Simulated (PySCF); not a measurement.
Match each property card to its molecule.

Structures:
1. `[Be][F]` [radical]
2. `CB(C)F`
3. `C[CH2][Ge]([I])([I])[I]`
4. `C/C=N\[SiH3]`
5. `C#[N]->[W](<-[C-]#[O+])(<-[C-]#[O+])(<-[C-]#[O+])(<-[C-]#[O+])<-[C-]#[O+]`

Card P (geometry PBE0-D3(BJ)/def2-SVP):
- Rotational constants A, B, C: 14.656, 3.266, 2.806 GHz
- Static isotropic polarisability (CAM-B3LYP/def2-SVPD): 62.0 au
- Point group: Cs
- Isotropic shieldings of nuclei other than C and H, by class (GIAO PBE/pcSseg-2): -110 (1 N), 402 (1 Si) ppm
- HOMO energy (CAM-B3LYP/def2-SVPD): -8.28 eV

Card Q (geometry PBE0-D3(BJ)/def2-SVP):
* Rotational constants A, B, C: 0.371, 0.361, 0.232 GHz
* Static isotropic polarisability (CAM-B3LYP/def2-SVPD): 164.4 au
* Dipole moment (CAM-B3LYP/def2-SVPD): 2.19 D
* Isotropic shieldings of nuclei other than C and H, by class (GIAO B3LYP/pcSseg-1 (pcSseg-2 on Ge, def2-TZVP on I)): 1005 (1 Ge) ppm
* HOMO energy (CAM-B3LYP/def2-SVPD): -8.71 eV
* Vertical ionisation energy (ΔSCF CAM-B3LYP/def2-SVPD): 9.44 eV

Card R (geometry PBE0-D3(BJ)/def2-SVP):
* Rotational constant B (linear): 42.354 GHz
* Point group: C∞v
* Dipole moment (PBE0-D3(BJ)/def2-SVP): 1.24 D
* Largest isotropic hyperfine couplings (means over sets of like nuclei) (unrestricted B3LYP/IGLO-III on F, def2-TZVP with a decontracted core on Be): 9Be -308.7, 19F +245.4 MHz
* Isotropic g value (unrestricted B3LYP/IGLO-III on F, def2-TZVP with a decontracted core on Be, mean-field spin–orbit): 2.00171

Card S (geometry PBE0-D3(BJ)/def2-SVP):
* Rotational constants A, B, C: 8.826, 7.389, 4.231 GHz
* Static isotropic polarisability (B3LYP/def2-SVPD): 40.7 au
* Lowest singlet excitation (TDDFT B3LYP/def2-SVPD): 6.72 eV (184 nm, f = 0.000)
* HOMO energy (B3LYP/def2-SVPD): -8.54 eV
* Largest of the computed one-bond spin–spin couplings (means over like bonds) (B3LYP/pcJ-1, spin–dipole term left out for some pairs): 19F–11B -177.4, 13C–1H +124.6 (×6), 13C–11B +61.4 (×2) Hz
* Lowest triplet excitation (Tamm–Dancoff) (TDA B3LYP/def2-SVPD): 6.23 eV
* Isotropic shieldings of nuclei other than C and H, by class (GIAO B3LYP/pcSseg-1): 36 (1 B), 178 (1 F) ppm

Card T (geometry PBE0-D3(BJ)/def2-SVP):
* Rotational constants A, B, C: 0.589, 0.589, 0.585 GHz
* Static isotropic polarisability (CAM-B3LYP/def2-SVPD): 156.6 au
* HOMO energy (CAM-B3LYP/def2-SVPD): -7.36 eV
* Lowest triplet excitation (Tamm–Dancoff) (TDA CAM-B3LYP/def2-SVPD): 2.86 eV
* Lowest singlet excitation (TDDFT CAM-B3LYP/def2-SVPD): 3.28 eV (378 nm, f = 0.024 summed over 3 states within 0.01 eV)
* Vertical ionisation energy (ΔSCF CAM-B3LYP/def2-SVPD): 7.74 eV
* Point group: C4v

Species are written as SMILES; each is one conformer at its optimised geometry, gas phase (atoms past krypton carry core potentials, spin–orbit coupling is left out); the electronic structure was computed with PySCF and density fitting. Hyperfine couplings of like nuclei are means over topologically equivalent atoms, whose single values can differ widely in one geometry. NMR classes are plain means over equivalent atoms (diastereotopic ones count apart unless rotation or inversion swaps them), as if these changed places fast.

**Question.** Which card belongs to which structure?

**Answer.** P = 4, Q = 3, R = 1, S = 2, T = 5. What ties each card to its structure:
- 1 (card R), BeF, monoisotopic mass 28.0 u, 2 heavy atoms: point group C∞v; a linear rotor with B = 42.354 GHz, the highest such constant on the cards; dipole 1.24 D; an open shell with its largest isotropic coupling to 9Be.
- 2 (card S), C2H6BF, monoisotopic mass 60.1 u, 4 heavy atoms: an asymmetric top with C = 4.231 GHz; polarisability 40.7 au for 32 electrons.
- 3 (card Q), C2H5GeI3, monoisotopic mass 483.7 u, 6 heavy atoms: an asymmetric top with C = 0.232 GHz, the lowest such constant on the cards; polarisability 164.4 au for 208 electrons; dipole 2.19 D.
- 4 (card P), C2H7NSi, monoisotopic mass 73.0 u, 4 heavy atoms: point group Cs; an asymmetric top with C = 2.806 GHz; polarisability 62.0 au for 40 electrons.
- 5 (card T), C6HNO5W, monoisotopic mass 350.9 u, 13 heavy atoms: point group C4v; a symmetric top whose three constants happen to lie close together with C = 0.585 GHz; polarisability 156.6 au for 158 electrons.

Time and hardware: 14 timed runs behind this (inputs of 2 to 14 atoms) needed 2.3 s to 8 min of wall time each (median 20 s), on one thread of AMD EPYC 9R45 or Arm Neoverse V2 (where recorded). For example: B3LYP/pcSseg-1 NMR shielding (10 atoms), 3.8 s; TDDFT B3LYP/def2-SVPD (10 atoms), 8.7 s; B3LYP/pcJ-1 indirect spin-spin coupling (10 atoms), 10 s; PBE0-D3(BJ)/def2-SVP geometry optimisation (5 runs, 2 to 14 atoms), 2.3 s to 4.9 min each; PBE/pcSseg-2 NMR shielding (11 atoms), 33 s; TDDFT CAM-B3LYP/def2-SVPD (3 runs, 11 to 14 atoms), 24 s to 8 min each. This isn't a like-for-like benchmark. Some hosts were shared with other jobs, which can slow a run.
